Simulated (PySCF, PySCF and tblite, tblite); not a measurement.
**C4H10O: conformers and averaged spectra**

Aim: find the conformers of C4H10O (`CCCOC`), weigh them, and average their properties.

Computed with tblite 0.8.0 (tight binding) and PySCF 2.14.0 (DFT, with response routines of our own); each step states its level. Atoms count from 0 throughout.

## 1. The molecule as given

15 atoms, charge 0, multiplicity 1; geometry from: MMFF94s geometry.

Bonds of the start (Å): C0–C1 1.51, C0–H5 1.10, C0–H6 1.09, C0–H7 1.10, C1–C2 1.52, C1–H8 1.11, C1–H9 1.10, C2–H10 1.11, C2–H11 1.10, C2–O3 1.42, C4–H12 1.09, C4–H13 1.10, C4–H14 1.09, O3–C4 1.43.

## 2. GFN2-xTB relaxation, conformer 1

Job settings and geometry (Å):

```
{"job": {"xc": "GFN2-xTB", "basis": "xTB", "kind": "relax"}, "charge": 0, "multiplicity": 1}
C     -2.091700    -0.742100     0.384200
C     -0.695500    -0.200000     0.559700
C      0.043200    -0.057500    -0.761800
O      1.310000     0.568900    -0.607000
C      2.313300    -0.340800    -0.142600
H     -2.602800    -0.840200     1.352100
H     -2.085800    -1.720600    -0.097200
H     -2.692300    -0.059000    -0.230500
H     -0.129000    -0.880600     1.231800
H     -0.727500     0.763800     1.085100
H     -0.550300     0.602200    -1.422200
H      0.132800    -1.019500    -1.278600
H      3.259300     0.202400    -0.101400
H      2.424900    -1.176900    -0.849400
H      2.087200    -0.700200     0.855900
```

Run with:

```bash
> OMP_NUM_THREADS=1 python ens_run.py task.json out
```

The driver reads the study from task.json and runs its stages one after another.

What it wrote:

```text
step      E/eV     max force
  0    -482.09768    1.094
  1    -482.13294    0.256
  2    -482.13790    0.211
  3    -482.14521    0.165
  4    -482.14790    0.120
  5    -482.14979    0.088
  6    -482.15056    0.067
  7    -482.15105    0.062
  8    -482.15132    0.046
  9    -482.15153    0.039
 10    -482.15153    0.039
 11    -482.15164    0.033
 12    -482.15192    0.037
 13    -482.15202    0.042
 14    -482.15236    0.045
 15    -482.15262    0.036
 16    -482.15285    0.031
 17    -482.15298    0.028
 18    -482.15310    0.030
 19    -482.15320    0.025
 20    -482.15329    0.020
 21    -482.15336    0.020
 22    -482.15341    0.019
 23    -482.15346    0.019
 24    -482.15351    0.017
 25    -482.15358    0.020
 26    -482.15370    0.027
 27    -482.15389    0.037
 28    -482.15414    0.043
 29    -482.15435    0.036
 30    -482.15449    0.035
 31    -482.15462    0.034
 32    -482.15475    0.030
 33    -482.15487    0.028
 34    -482.15495    0.025
 35    -482.15502    0.018
 36    -482.15510    0.020
 37    -482.15519    0.020
 38    -482.15525    0.016
 39    -482.15529    0.016
 40    -482.15533    0.016
 41    -482.15538    0.015
 42    -482.15542    0.013
 43    -482.15546    0.014
 44    -482.15550    0.019
 45    -482.15556    0.023
 46    -482.15566    0.026
 47    -482.15578    0.025
 48    -482.15587    0.022
 49    -482.15595    0.025
 50    -482.15604    0.023
 51    -482.15611    0.021
 52    -482.15617    0.019
 53    -482.15621    0.018
 54    -482.15625    0.014
 55    -482.15629    0.018
 56    -482.15635    0.024
 57    -482.15644    0.023
 58    -482.15653    0.023
 59    -482.15665    0.027
 60    -482.15677    0.025
 61    -482.15687    0.027
 62    -482.15694    0.025
 63    -482.15699    0.018
 64    -482.15702    0.017
 65    -482.15705    0.013
 66    -482.15706    0.007
 67    -482.15707    0.006
 68    -482.15708    0.007
 69    -482.15709    0.006
 70    -482.15709    0.005
 71    -482.15710    0.005
 72    -482.15710    0.004
 73    -482.15711    0.005
 74    -482.15711    0.005
 75    -482.15711    0.005
 76    -482.15712    0.005
 77    -482.15712    0.006
 78    -482.15713    0.008
 79    -482.15714    0.009
 80    -482.15715    0.011
 81    -482.15717    0.012
 82    -482.15720    0.012
 83    -482.15721    0.009
 84    -482.15722    0.006
 85    -482.15723    0.005
 86    -482.15724    0.004
 87    -482.15724    0.003
```

Gain 0.060 eV; displacement 0.11 Å root mean square.

**GFN2-xTB relaxation, conformer 2**

Job settings and geometry (Å):

```
{"job": {"xc": "GFN2-xTB", "basis": "xTB", "kind": "relax"}, "charge": 0, "multiplicity": 1}
C     -1.894500    -0.525900     0.501800
C     -1.248200     0.285600    -0.618400
C      0.214200     0.630600    -0.284500
O      0.972700    -0.555700    -0.200300
C      2.334100    -0.291900     0.116800
H     -1.400400    -1.480900     0.654800
H     -2.945900    -0.730000     0.243900
H     -1.883200     0.035000     1.451300
H     -1.808400     1.198600    -0.773500
H     -1.286100    -0.308400    -1.528400
H      0.258100     1.186500     0.654600
H      0.608100     1.258200    -1.087700
H      2.782600     0.319800    -0.669400
H      2.876400    -1.241400     0.165900
H      2.416100     0.228000     1.076100
```

What it wrote:

```text
step      E/eV     max force
  0    -482.10591    0.761
  1    -482.13176    0.254
  2    -482.13660    0.220
  3    -482.14009    0.161
  4    -482.14224    0.126
  5    -482.14378    0.091
  6    -482.14442    0.052
  7    -482.14481    0.058
  8    -482.14509    0.050
  9    -482.14528    0.031
 10    -482.14528    0.031
 11    -482.14535    0.025
 12    -482.14553    0.034
 13    -482.14563    0.041
 14    -482.14590    0.042
 15    -482.14615    0.049
 16    -482.14647    0.046
 17    -482.14680    0.049
 18    -482.14715    0.048
 19    -482.14743    0.037
 20    -482.14762    0.035
 21    -482.14777    0.031
 22    -482.14788    0.025
 23    -482.14795    0.020
 24    -482.14798    0.016
 25    -482.14802    0.019
 26    -482.14806    0.023
 27    -482.14812    0.028
 28    -482.14819    0.027
 29    -482.14826    0.023
 30    -482.14833    0.023
 31    -482.14842    0.031
 32    -482.14854    0.029
 33    -482.14863    0.027
 34    -482.14870    0.021
 35    -482.14876    0.017
 36    -482.14880    0.019
 37    -482.14885    0.019
 38    -482.14891    0.019
 39    -482.14896    0.021
 40    -482.14901    0.014
 41    -482.14903    0.012
 42    -482.14905    0.009
 43    -482.14907    0.010
 44    -482.14908    0.009
 45    -482.14909    0.007
 46    -482.14909    0.005
 47    -482.14910    0.005
 48    -482.14910    0.005
 49    -482.14911    0.007
 50    -482.14912    0.007
 51    -482.14912    0.005
 52    -482.14913    0.006
 53    -482.14913    0.005
 54    -482.14914    0.008
 55    -482.14915    0.010
 56    -482.14916    0.009
 57    -482.14917    0.007
 58    -482.14918    0.006
 59    -482.14918    0.008
 60    -482.14919    0.009
 61    -482.14920    0.008
 62    -482.14920    0.004
 63    -482.14921    0.006
 64    -482.14921    0.008
 65    -482.14922    0.009
 66    -482.14922    0.006
 67    -482.14923    0.005
 68    -482.14923    0.005
 69    -482.14924    0.007
 70    -482.14924    0.006
 71    -482.14925    0.005
 72    -482.14925    0.004
 73    -482.14925    0.005
 74    -482.14925    0.006
 75    -482.14926    0.005
 76    -482.14926    0.003
```

Relaxing gained 0.043 eV and moved the atoms by 0.06 Å on average (rms).

**GFN2-xTB relaxation, conformer 3**

Job settings and geometry (Å):

```
{"job": {"xc": "GFN2-xTB", "basis": "xTB", "kind": "relax"}, "charge": 0, "multiplicity": 1}
C     -1.846500     0.194900     0.123900
C     -0.725600    -0.001200     1.108700
C      0.363800    -0.957200     0.593500
O      0.906800    -0.517400    -0.661200
C      1.837600     0.538000    -0.509700
H     -1.502400     0.665700    -0.799900
H     -2.621600     0.851500     0.552700
H     -2.319300    -0.751700    -0.128900
H     -1.121400    -0.413800     2.053700
H     -0.288400     0.969400     1.358700
H     -0.093200    -1.941500     0.414600
H      1.147200    -1.092300     1.333000
H      2.646800     0.260200     0.169000
H      1.350200     1.447100    -0.162900
H      2.261300     0.756100    -1.500700
```

What it wrote:

```text
step      E/eV     max force
  0    -482.09270    1.002
  1    -482.12518    0.285
  2    -482.13027    0.265
  3    -482.14059    0.198
  4    -482.14293    0.155
  5    -482.14478    0.090
  6    -482.14576    0.085
  7    -482.14643    0.069
  8    -482.14671    0.045
  9    -482.14695    0.048
 10    -482.14722    0.052
 11    -482.14752    0.057
 12    -482.14783    0.044
 13    -482.14811    0.046
 14    -482.14834    0.045
 15    -482.14852    0.036
 16    -482.14852    0.036
 17    -482.14860    0.024
 18    -482.14872    0.023
 19    -482.14878    0.023
 20    -482.14885    0.021
 21    -482.14891    0.018
 22    -482.14897    0.021
 23    -482.14902    0.020
 24    -482.14907    0.020
 25    -482.14914    0.020
 26    -482.14924    0.029
 27    -482.14939    0.039
 28    -482.14958    0.041
 29    -482.14977    0.033
 30    -482.14994    0.034
 31    -482.15011    0.042
 32    -482.15029    0.050
 33    -482.15045    0.039
 34    -482.15057    0.022
 35    -482.15064    0.017
 36    -482.15068    0.015
 37    -482.15071    0.016
 38    -482.15075    0.020
 39    -482.15080    0.018
 40    -482.15086    0.017
 41    -482.15090    0.015
 42    -482.15094    0.017
 43    -482.15099    0.021
 44    -482.15105    0.018
 45    -482.15110    0.013
 46    -482.15114    0.013
 47    -482.15117    0.018
 48    -482.15121    0.016
 49    -482.15124    0.013
 50    -482.15126    0.010
 51    -482.15127    0.010
 52    -482.15128    0.010
 53    -482.15129    0.008
 54    -482.15130    0.007
 55    -482.15131    0.008
 56    -482.15132    0.010
 57    -482.15133    0.010
 58    -482.15134    0.009
 59    -482.15134    0.007
 60    -482.15135    0.011
 61    -482.15137    0.011
 62    -482.15138    0.008
 63    -482.15138    0.007
 64    -482.15139    0.005
 65    -482.15139    0.005
 66    -482.15139    0.002
```

Gain 0.059 eV; displacement 0.07 Å root mean square.

## 3. GFN2-xTB relaxation, conformer 4

Job settings and geometry (Å):

```
{"job": {"xc": "GFN2-xTB", "basis": "xTB", "kind": "relax"}, "charge": 0, "multiplicity": 1}
C     -2.273600     0.065300     0.351700
C     -1.095800    -0.050600    -0.590000
C      0.239600     0.014100     0.177700
O      1.292000    -0.097900    -0.778400
C      2.563600    -0.048100    -0.131000
H     -3.221200     0.011900    -0.217900
H     -2.264700     1.027000     0.882300
H     -2.279900    -0.733900     1.096800
H     -1.121700     0.735000    -1.335300
H     -1.151300    -1.001900    -1.128300
H      0.291900    -0.797800     0.904200
H      0.311900     0.973700     0.699900
H      2.691900     0.916200     0.377600
H      3.340000    -0.146200    -0.909700
H      2.672800    -0.858700     0.578400
```

What it wrote:

```text
step      E/eV     max force
  0    -482.10510    1.140
  1    -482.14526    0.207
  2    -482.14780    0.195
  3    -482.15002    0.147
  4    -482.15126    0.101
  5    -482.15233    0.056
  6    -482.15277    0.054
  7    -482.15303    0.040
  8    -482.15303    0.040
  9    -482.15315    0.030
 10    -482.15340    0.030
 11    -482.15349    0.028
 12    -482.15362    0.028
 13    -482.15372    0.027
 14    -482.15386    0.027
 15    -482.15397    0.030
 16    -482.15404    0.017
 17    -482.15405    0.007
 18    -482.15406    0.007
 19    -482.15407    0.007
 20    -482.15408    0.009
 21    -482.15409    0.008
 22    -482.15410    0.009
 23    -482.15411    0.012
 24    -482.15413    0.012
 25    -482.15415    0.011
 26    -482.15416    0.009
 27    -482.15417    0.008
 28    -482.15419    0.009
 29    -482.15419    0.007
 30    -482.15420    0.006
 31    -482.15420    0.005
 32    -482.15421    0.007
 33    -482.15421    0.006
 34    -482.15422    0.004
 35    -482.15422    0.004
```

Relaxing gained 0.049 eV and moved the atoms by 0.02 Å on average (rms).

## 4. DFT optimisation, start 1: PBE0-D3(BJ)/def2-SVP

Job settings and geometry (Å):

```
{"job": {"kind": "geom", "xc": "PBE0", "basis": "def2-SVP", "d3": "d3bj", "grid": 1, "maxiter": 40}, "charge": 0, "multiplicity": 1}
C     -2.108005    -0.727982     0.370711
C     -0.673624    -0.258917     0.574639
C      0.037622    -0.060764    -0.767346
O      1.313314     0.530452    -0.666971
C      2.306344    -0.303566    -0.126707
H     -2.597740    -0.879271     1.329514
H     -2.127635    -1.667457    -0.177610
H     -2.675158     0.008634    -0.193571
H     -0.134143    -0.996077     1.172747
H     -0.663606     0.688919     1.116141
H     -0.540873     0.629594    -1.387602
H      0.110239    -1.026251    -1.292917
H      3.251183     0.221061    -0.258018
H      2.347759    -1.264157    -0.655804
H      2.149909    -0.494267     0.940883
```

What it wrote:

```text
step      E/eV     max force
  0     -6345.98958   0.9003
  1     -6346.02603   0.2511
  2     -6346.02632   0.0967
  3     -6346.02811   0.0616
  4     -6346.02742   0.2132
  5     -6346.02883   0.0249
```

Run time: 25 s. Hardware: 1 thread of Arm Neoverse V2, shared host; peak memory 0.49 GiB.

The energy fell by 0.039 eV, and the atoms moved 0.05 Å (root mean square).

## 5. DFT optimisation, start 2: PBE0-D3(BJ)/def2-SVP

Job settings and geometry (Å):

```
{"job": {"kind": "geom", "xc": "PBE0", "basis": "def2-SVP", "d3": "d3bj", "grid": 1, "maxiter": 40}, "charge": 0, "multiplicity": 1}
C     -1.897437    -0.513472     0.514924
C     -1.243756     0.272278    -0.614482
C      0.199200     0.638553    -0.284592
O      0.969909    -0.540736    -0.220802
C      2.061366    -0.438040     0.650674
H     -1.315330    -1.406771     0.722835
H     -2.906952    -0.808111     0.239025
H     -1.947256     0.087853     1.420319
H     -1.801138     1.190936    -0.807036
H     -1.243054    -0.328866    -1.524551
H      0.245850     1.170666     0.679674
H      0.607422     1.308463    -1.059529
H      2.747355     0.361352     0.340157
H      2.580660    -1.393803     0.616910
H      1.734694    -0.235859     1.679444
```

What it wrote:

```text
step      E/eV     max force
  0     -6346.02269   0.8879
  1     -6346.07139   0.3966
  2     -6346.08417   0.4659
  3     -6346.07988   0.4315
  4     -6346.09221   0.2422
  5     -6346.09531   0.1212
  6     -6346.09856   0.2011
  7     -6346.10020   0.1317
  8     -6346.10150   0.0594
  9     -6346.10083   0.2058
 10     -6346.10251   0.0223
```

It took 45 s on 1 thread of Arm Neoverse V2, shared host; peak memory 0.49 GiB.

Gain 0.080 eV; displacement 0.25 Å root mean square.

## 6. DFT optimisation, start 3: PBE0-D3(BJ)/def2-SVP

Job settings and geometry (Å):

```
{"job": {"kind": "geom", "xc": "PBE0", "basis": "def2-SVP", "d3": "d3bj", "grid": 1, "maxiter": 40}, "charge": 0, "multiplicity": 1}
C     -1.862089     0.192971     0.139404
C     -0.717552    -0.006662     1.124829
C      0.347990    -0.952057     0.559461
O      0.935116    -0.512511    -0.644612
C      1.831296     0.559390    -0.503343
H     -1.473820     0.544783    -0.813211
H     -2.574491     0.921743     0.518882
H     -2.383090    -0.746224    -0.031437
H     -1.091290    -0.435747     2.056310
H     -0.263131     0.957088     1.363142
H     -0.112563    -1.911746     0.309441
H      1.129796    -1.122606     1.316568
H      2.609183     0.330064     0.236386
H      1.327484     1.486694    -0.208430
H      2.292746     0.702810    -1.478857
```

What it wrote:

```text
step      E/eV     max force
  0     -6346.01837   0.9331
  1     -6346.05403   0.1921
  2     -6346.05588   0.0655
  3     -6346.05676   0.0455
  4     -6346.05673   0.0264
  5     -6346.05676   0.0064
```

Wall time 25 s (1 thread of Arm Neoverse V2, shared host); peak memory 0.5 GiB.

The energy fell by 0.038 eV, and the atoms moved 0.06 Å (root mean square).

## 7. DFT optimisation, start 4: PBE0-D3(BJ)/def2-SVP

Job settings and geometry (Å):

```
{"job": {"kind": "geom", "xc": "PBE0", "basis": "def2-SVP", "d3": "d3bj", "grid": 1, "maxiter": 40}, "charge": 0, "multiplicity": 1}
C     -2.284350     0.068724     0.345976
C     -1.088797    -0.056379    -0.588464
C      0.230320     0.017038     0.171540
O      1.292732    -0.101753    -0.747858
C      2.449224    -0.658087    -0.184115
H     -3.211861     0.011717    -0.217740
H     -2.260144     1.019651     0.873647
H     -2.280177    -0.731327     1.082998
H     -1.105211     0.743102    -1.330336
H     -1.126654    -1.006023    -1.123679
H      0.285403    -0.793223     0.917260
H      0.305182     0.975157     0.711975
H      2.828145    -0.041510     0.641628
H      3.194323    -0.700042    -0.975954
H      2.261581    -1.671160     0.195492
```

What it wrote:

```text
step      E/eV     max force
  0     -6345.99357   0.8716
  1     -6346.04811   0.3560
  2     -6346.05518   0.6657
  3     -6346.00115   1.3030
  4     -6346.06428   0.1705
  5     -6346.06951   0.1463
  6     -6346.07026   0.2859
  7     -6346.07397   0.0691
  8     -6346.07461   0.0656
  9     -6346.07621   0.0591
 10     -6346.07695   0.0550
 11     -6346.07732   0.0194
```

Run time: 48 s. Hardware: 1 thread of Arm Neoverse V2, shared host; peak memory 0.51 GiB.

The energy fell by 0.084 eV, and the atoms moved 0.24 Å (root mean square).

## 8. Shieldings, conformer 1: wB97X-D/pcSseg-1 in chloroform

Job settings and geometry (Å):

```
{"job": {"xc": "wB97X-D", "basis": "pcSseg-1", "solvent": "chloroform", "kind": "nmr", "pop": true}, "charge": 0, "multiplicity": 1}
C     -2.097866    -0.745394     0.373997
C     -0.682455    -0.225230     0.568102
C      0.046153    -0.029368    -0.754132
O      1.319542     0.538907    -0.635190
C      2.299994    -0.317637    -0.139426
H     -2.613351    -0.880007     1.336174
H     -2.102572    -1.719201    -0.142391
H     -2.702117    -0.049707    -0.231139
H     -0.116781    -0.924025     1.207785
H     -0.694227     0.741287     1.099393
H     -0.535820     0.656932    -1.391348
H      0.104047    -0.998814    -1.295211
H      3.267993     0.195377    -0.226428
H      2.353383    -1.262168    -0.716955
H      2.149664    -0.581002     0.924859
```

What it wrote:

```text
coarse grid: 11632 points
cycle   1  E = -233.4530714304  dE =  4.852e-01  |g| = 5.487e-01  |ddm| = 3.069e+00
cycle   2  E = -233.4505563878  dE =  2.515e-03  |g| = 5.981e-01  |ddm| = 7.044e-01
cycle   3  E = -233.5085939659  dE = -5.804e-02  |g| = 4.098e-02  |ddm| = 3.733e-01
cycle   4  E = -233.5088945637  dE = -3.006e-04  |g| = 1.674e-02  |ddm| = 3.462e-02
cycle   5  E = -233.5089601230  dE = -6.556e-05  |g| = 3.599e-03  |ddm| = 1.493e-02
cycle   6  E = -233.5089634937  dE = -3.371e-06  |g| = 3.184e-04  |ddm| = 3.250e-03
final grid: 109760 points
cycle   7  E = -233.5536160991  dE = -1.800e-04  |g| = 5.272e-03  |ddm| = 3.664e-02
cycle   8  E = -233.5536196186  dE = -3.519e-06  |g| = 4.619e-03  |ddm| = 8.277e-03
cycle   9  E = -233.5536237300  dE = -4.111e-06  |g| = 7.327e-04  |ddm| = 2.925e-03
cycle  10  E = -233.5536238209  dE = -9.089e-08  |g| = 3.971e-04  |ddm| = 8.618e-04
cycle  11  E = -233.5536238547  dE = -3.383e-08  |g| = 3.871e-05  |ddm| = 4.308e-04
cycle  12  E = -233.5536238554  dE = -7.051e-10  |g| = 1.469e-05  |ddm| = 9.964e-05
converged SCF energy = -233.5536238554

GIAO shielding tensors (ppm)
atom      isotropic    diamagn.    paramagn.     s11        s22        s33       span
  0 C      173.933     245.853     -71.920    166.960    168.038    186.800     19.840
  1 C      162.901     249.876     -86.975    145.124    169.087    174.492     29.368
  2 C      109.580     245.884    -136.304     76.118     91.858    160.764     84.646
  3 O      321.084     396.987     -75.903    276.843    322.775    363.634     86.791
  4 C      127.339     244.360    -117.021     91.405    109.205    181.406     90.001
  5 H       30.231      27.862       2.368     25.827     27.542     37.323     11.496
  6 H       30.740      29.121       1.620     26.369     28.815     37.036     10.666
  7 H       30.629      29.076       1.553     26.372     28.569     36.947     10.575
  8 H       29.578      32.402      -2.824     24.400     30.306     34.028      9.628
  9 H       30.307      32.052      -1.744     25.817     29.558     35.547      9.730
 10 H       27.808      31.096      -3.288     22.915     28.798     31.711      8.795
 11 H       28.429      31.871      -3.443     23.973     29.712     31.601      7.629
 12 H       27.771      27.935      -0.164     23.914     25.402     33.996     10.081
 13 H       28.556      29.067      -0.511     25.201     26.087     34.380      9.179
 14 H       27.897      30.205      -2.308     23.611     26.583     33.496      9.885
```

Wall time 16 s (1 thread of Arm Neoverse V2, shared host); peak memory 0.79 GiB.

In short: HOMO -9.19 eV, LUMO 3.50 eV; dipole 1.65 D.

The fields below are evaluated on a grid from the run's orbitals.

Frontier orbitals at wB97X-D/pcSseg-1, with the share of their density that lies nearest to each atom:

```csv
orbital,energy (eV),lies on
HOMO,-9.19,O3 58 %; H14 9 %; C1 8 %
LUMO,3.50,"H8 14 %; H6, H11 about 11 % each; 6 H atoms about 8 % each"
```

ELF in a plane through or near 7 of the atoms.

Ten even steps from '0' (0.00) to '9' (1.00):
```
0000000000000000000000000000
0000000000000000000000000000
0000000000000000000000000000
0000000000000011000000000000
0000000000000477200000000000
0000000002101799400121000000
0000000026513798302897100000
0000010026754365007999500000
0000586326774824128999500000
0003999847765598566997200000
0005999812410454492375100000
0002999779610572476999710000
0000242599921899524999920000
0000000599910999401999810000
0000000599910797200598200000
0000000045200132000000000000
0000000000000000000000000000
0000000000000000000000000000
0000000000000000000000000000
0000000000000000000000000000
```
The map spans 11.8 Å across and 8.5 Å up, centred on the molecule. Atoms in the plane (x, y in Å): C1 (0.7, -0.4), C2 (-0.2, 0.8), C4 (-2.3, -0.2), H5 (2.8, -1.0), H7 (2.6, 0.7), H12 (-3.3, -0.1), H14 (-2.0, -1.3).

On the surface of density 0.002 e/bohr³ the electrostatic potential runs from -1.73 V near O3 to 0.67 V near H14.

(Part 1 of 4 ends here.)
